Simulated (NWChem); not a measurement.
System: trifluoromethane (CHF3); SMILES FC(F)F

```xyz
5

F      0.8805     0.8805    -0.1260
C      0.0000     0.0000     0.3340
F      0.3223    -1.2028    -0.1260
F     -1.2028     0.3223    -0.1260
H      0.0000     0.0000     1.4372
```
Atoms are numbered in this order, from 1.

Computed with NWChem. Structure relaxed at the PBE0/def2-SVP level. Level: PBE0/def2-SVP with SMD (1 M gas to 1 M solution), gas-phase geometry.

```tsv
solvent	dielectric constant	solvation free energy (kcal/mol)	cavity-dispersion-structure term (kcal/mol)	dipole in solution (D)
water	78.4	0.3	3.6	1.82
1-octanol	9.86	-1.6	1.4	1.79
dichloromethane	8.93	-1.9	1.0	1.79
1,4-dioxane	2.21	-0.1	1.6	…
```

**Question.** Fill in the missing entries.

**Answer.** 
- 1,4-dioxane, dipole in solution (D): 1.67
